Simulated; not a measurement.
# Strength of the C–C bond: C4H9FO → C3H7O + CH2F

Species: C4H9FO `COCCCF`, singlet; C3H7O `[CH2]COC`, doublet; CH2F `[CH2]F`, doublet. 

Shapes, held fixed at every level: PBE0-D4/def2-TZVP. Flexible molecules stand in one conformer, not always the lowest. Programs: an electronic-structure code. The zero-point and thermal change to 298 K, harmonic and unscaled (PBE0-D4/def2-TZVP), is -26.5 kJ/mol.

```tsv
level	kind	ΔH(298 K) (kJ/mol)	less CCSD(T)/CBS estimate	core time (sum over the molecules)
HF/def2-SVP	Hartree–Fock	+274.6	-115.1	–
SPW92/def2-TZVPP	LDA	+439.8	+50.1	18 s
PBE-D4/def2-TZVPP	GGA	+372.5	-17.2	32 s
r2SCAN-D4/def2-TZVPP	meta-GGA	+348.9	-40.8	55 s
r2SCAN0-D4/def2-TZVPP	global hybrid	+349.2	-40.5	60 s
wB97M-V/def2-TZVPP	range-separated hybrid	+386.9	-2.8	2.1 min
CCSD(T)/def2-SVP	coupled cluster or CI	+385.9	-3.8	2 min
CCSD(T)/CBS estimate	coupled cluster or CI	+389.7	0.0	45 min
```

The highest level, CCSD(T)/CBS estimate, gives ΔH(298 K) = +389.7 kJ/mol; the levels span +274.6 to +439.8. The column of differences is taken from that level and isn't an error. Hartree–Fock misses the correlation of the pair that is broken and comes out low. No measured value is set beside it here. Open shells run unrestricted. The CBS estimate extrapolates MP2 from def2-TZVPP and def2-QZVPP and adds CCSD(T) − MP2 in the triple-zeta set, cores frozen. Core time is wall time times threads, on shared x86 and Arm servers, and rough.

Timing: 21 of the runs behind this (inputs of 4 to 15 atoms) took 0.45 s to 6.3 min of wall time each (median 4.8 s), on 2 to 8 threads of Arm Neoverse V2 (where recorded). Of these: PBE-D4/def2-TZVPP single point (3 runs), 0.9 to 8.1 s each; PBE0-D4/def2-TZVP vibrational analysis (3 runs), 8 s to 6.3 min each. This isn't a like-for-like benchmark. Some hosts were shared, so the times are rough. The program was a development build.
